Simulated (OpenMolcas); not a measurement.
**CHClF2 (difluorochloromethane): a chain of runs**

Aim: the energy (HF/ANO-RCC-MB), then a single-point energy (CASSCF(2,2)/ANO-RCC-VDZP), then a single-point energy (CASPT2(2,2)/ANO-RCC-VDZP) of CHClF2 (difluorochloromethane). 

The results are computed with OpenMolcas 26.06.

## 1. The molecule

The species is CHClF2 (5 atoms), meant as a singlet with charge 0. As SMILES, `FC(F)Cl`. The coordinates come from a PBE0-D4/def2-TZVP relaxation.

Bond lengths: F1–C2 1.334 Å, C2–F3 1.334 Å, C2–Cl4 1.763 Å, C2–H5 1.090 Å. Angles: F1–C2–F3 108.3°, F1–C2–Cl4 109.7°, F3–C2–Cl4 109.7°, F1–C2–H5 110.0°, F3–C2–H5 110.0°, Cl4–C2–H5 109.0°.

## 2. A single-point energy at HF/ANO-RCC-MB (DKH2) (run 1)

input.xyz reads:

```xyz
5

F      0.038900    -0.568100     1.222300
C      0.109400     0.023600     0.028300
F      0.844200    -0.745900    -0.776900
Cl    -1.511000     0.208900    -0.640800
H      0.568600     1.007800     0.125800
```

step1.inp reads:

```
&gateway
  coord=input.xyz
  basis=ANO-RCC-MB
  group=NoSym

&seward

&scf
  prorbitals=0
```

Command:

```sh
$ export MOLCAS_MEM=1860
$ pymolcas step1.inp > step1.log
```

What it wrote:

```text
--- Start Module: gateway ---
[...]
--- Stop Module: gateway /rc=_RC_ALL_IS_WELL_ ---
--- Start Module: seward ---
[...]
      Basis functions           25
--- Stop Module: seward /rc=_RC_ALL_IS_WELL_ ---
[...]
--- Start Module: scf ---
[...]
       Convergence after   9 Iterations
[...]
::    Total SCF energy                               -698.2471499658
[...]
      Total spin, S                                     0.0000000000
[...]
      Total electronic charge=   42.000000
      Total            charge=   -0.000000
[...]
      Dipole Moment (debye):
      Origin of the operator (angstrom)=   -0.3975   -0.1903   -0.1568
                   X=  5.5476E-01               Y=  1.8156E+00               Z=  6.1623E-02           Total=  1.8995E+00
      Quadrupole Moment (debye*angstrom):
[...]
--- Stop Module: scf /rc=_RC_ALL_IS_WELL_ ---
[...]
```

It took 2.1 s on 1 thread of Arm Neoverse V2, shared host; peak memory 0.38 GiB.

## 3. A single-point energy at CASSCF(2,2)/ANO-RCC-VDZP (DKH2) (run 2)

input.xyz is that of step 2.

step2.input reads:

```
* CHClF2 CASSCF
&gateway
coord = input.xyz
basis = ANO-RCC-MB
group = NoSym
&seward
&rasscf
fileorb = $CurrDir/step1.ScfOrb
spin = 1
nactel = 2 0 0
inactive = 20
ras2 = 2
orblisting = Nothing
>>> COPY $Project.RunFile RUNFIL1
>>> COPY $Project.RasOrb INPORB
&gateway
coord = input.xyz
basis = ANO-RCC-VDZP
group = NoSym
&seward
>>> COPY $Project.RunFile RUNFIL2
&expbas
&rasscf
fileorb = $Project.ExpOrb
spin = 1
nactel = 2 0 0
inactive = 20
ras2 = 2
orblisting = Nothing
orbappear = Compact
```

Command:

```sh
$ export MOLCAS_MEM=1860
$ pymolcas step2.input > step2.log
```

What it wrote:

```text
--- Start Module: gateway ---
[...]
--- Stop Module: gateway /rc=_RC_ALL_IS_WELL_ ---
[...]
      Basis functions           25
[...]
      Number of active orbitals                  2
[...]
      Spin quantum number                      0.0
[...]
      Active orbitals                            2
[...]
      Number of CSFs                             3
[...]
      Number of root(s) required                 1
[...]
      Convergence after 15 iterations
[...]
      printout of CI-coefficients larger than  0.05 for root  1
      energy=    -698.264760
      conf/sym  11     Coeff  Weight
             1  20   0.99163 0.98333
             3  02  -0.12913 0.01667
      Natural orbitals and occupation numbers for root  1
      sym 1:   1.966652   0.033348
      ************************************************************************************************************************
      *                                                    Final results                                                     *
[...]
::    RASSCF root number  1 Total energy:   -698.26475951
[...]
      Basis functions           65
[...]
--- Start Module: expbas ---
[...]
--- Stop Module: expbas /rc=_RC_ALL_IS_WELL_ ---
--- Start Module: rasscf ---
[...]
      Convergence after 16 iterations
[...]
      Natural orbitals and occupation numbers for root  1
      sym 1:   1.972425   0.027575
      ************************************************************************************************************************
      *                                                    Final results                                                     *
[...]
::    RASSCF root number  1 Total energy:   -698.54492846
[...]
      Total electronic charge=   42.000000
      Total            charge=   -0.000000
[...]
      Dipole Moment (debye):
      Origin of the operator (angstrom)=   -0.3975   -0.1903   -0.1568
                   X=  2.4880E-01               Y=  1.7582E+00               Z= -5.6781E-02           Total=  1.7767E+00
      Quadrupole Moment (debye*angstrom):
[...]
--- Stop Module: rasscf /rc=_RC_ALL_IS_WELL_ ---
[...]
```

It took 9.9 s on 1 thread of Arm Neoverse V2, shared host; peak memory 0.42 GiB.

## 4. The energy at CASPT2(2,2)/ANO-RCC-VDZP (DKH2, ipea shift 0.25 Eh, pt2 variant SS) (run 3)

input.xyz is that of step 3.

step3.input reads:

```
&GATEWAY
 Coord
 input.xyz
 Basis
 ANO-RCC-VDZP
 Group
 NoSym

&SEWARD

&RASSCF
 FileOrb
 $CurrDir/step2.RasOrb
 Spin
 1
 Nactel
 2 0 0
 Inactive
 20
 Ras2
 2
 OrbListing
 Nothing
 OrbAppear
 Compact

&CASPT2
 Imaginary
 0.2
```

Command:

```sh
$ export MOLCAS_MEM=1860
$ pymolcas step3.input > step3.log
```

What it wrote:

```text
--- Start Module: gateway ---
[...]
--- Stop Module: gateway /rc=_RC_ALL_IS_WELL_ ---
[...]
      Basis functions           65
[...]
--- Start Module: rasscf ---
[...]
      Number of active orbitals                  2
[...]
      Spin quantum number                      0.0
[...]
      Active orbitals                            2
[...]
      Number of CSFs                             3
[...]
      Number of root(s) required                 1
[...]
      Convergence after  4 iterations
[...]
      printout of CI-coefficients larger than  0.05 for root  1
      energy=    -698.544928
      conf/sym  11     Coeff  Weight
             1  20   0.99308 0.98621
             3  02  -0.11742 0.01379
      Natural orbitals and occupation numbers for root  1
      sym 1:   1.972425   0.027575
      ************************************************************************************************************************
      *                                                    Final results                                                     *
[...]
::    RASSCF root number  1 Total energy:   -698.54492846
[...]
      Total electronic charge=   42.000000
      Total            charge=   -0.000000
[...]
      Dipole Moment (debye):
      Origin of the operator (angstrom)=   -0.3975   -0.1903   -0.1568
                   X=  2.4880E-01               Y=  1.7582E+00               Z= -5.6779E-02           Total=  1.7766E+00
      Quadrupole Moment (debye*angstrom):
[...]
--- Stop Module: rasscf /rc=_RC_ALL_IS_WELL_ ---
[...]
--- Start Module: caspt2 ---
[...]
      E2 (Variational):          -0.6376467213
      Total energy:            -699.1825751833
[...]
      Reference weight:           0.84619
[...]
::    CASPT2 Root  1     Total energy:   -699.18257518
[...]
--- Stop Module: caspt2 /rc=_RC_ALL_IS_WELL_ ---
[...]
```

Run time: 6.9 s. Hardware: 1 thread of Arm Neoverse V2, shared host; peak memory 0.42 GiB.

## 5. Outcome

```
                                                       quantity          value
                             run 1, HF/ANO-RCC-MB: total energy  -698.24715 Eh
                            run 1, HF/ANO-RCC-MB: dipole moment         1.90 D
                              run 1, HF/ANO-RCC-MB: HOMO energy      -14.10 eV
                              run 1, HF/ANO-RCC-MB: LUMO energy        4.52 eV
                            run 1, HF/ANO-RCC-MB: HOMO–LUMO gap       18.62 eV
                  run 2, CASSCF(2,2)/ANO-RCC-VDZP: total energy  -698.54493 Eh
run 2, CASSCF(2,2)/ANO-RCC-VDZP: dipole moment (CASSCF density)         1.78 D
                  run 3, CASPT2(2,2)/ANO-RCC-VDZP: total energy  -699.18258 Eh
run 3, CASPT2(2,2)/ANO-RCC-VDZP: dipole moment (CASSCF density)         1.78 D
```

In words: Mulliken charges (run 2, CASSCF(2,2)/ANO-RCC-VDZP) run from -0.29 on F1 to +0.75 on C2.
